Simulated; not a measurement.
# How far each method lies from RCCSDT(Q) for C–C–GaH, triplet

Geometry: displaced at random from a stationary point.

```xyz
4

C    -0.0340   -0.1091    2.5046
C    -0.0348    0.2320    1.3123
Ga    0.0131   -0.0377   -0.6345
H    -0.0896    1.1464   -1.5901
```

Basis cc-pVDZ. Only valence electrons are correlated (noble-gas cores and the filled d shells of p-block atoms frozen), which leaves 12 electrons in 44 orbitals. R marks a restricted (for open shells ROHF) determinant, U an unrestricted one. No spin–orbit coupling is included, and no scalar relativity.

Full CI isn't at hand for all of this; RCCSDT(Q) serves as the reference, and is uncertain by the last step of the cluster series or more. The frozen core follows each run's orbitals, which can shift R against U totals by a few meV for light atoms and by up to 0.1 eV past Ca.

The UHF ⟨S²⟩ is 2.486, the T1 diagnostic (RCCSD) is 0.0353 and the largest doubles amplitude (RCCSD) is 0.077.

```tsv
level	E − E(RCCSDT(Q)) (meV)	share of correlation (%)	wall time
RHF	8600	0.00	–
RMP2	1144	86.70	–
RCCSD	476	94.46	–
RCCSD(T)	73	99.15	14 s
BCCD(T)	73	99.15	11 s
RCCSDT	42	99.51	–
```

The correlation energy at RCCSDT(Q), counted from RHF, is -8.600 eV. That run took 83 s on 1 thread of Intel Xeon 6975P-C, shared host.

Run but not shown, since their state, orbitals or frozen core can't be matched to the reference's or they repeat it: UHF, UMP2, UCCSD, UCCSD(T), UCCSDT, UCCSDT(Q).

Times hold each run's SCF and search for its determinant on a shared host, so for small cases they say little of a method's own cost; they ran on 1 thread of Intel Xeon 6975P-C.
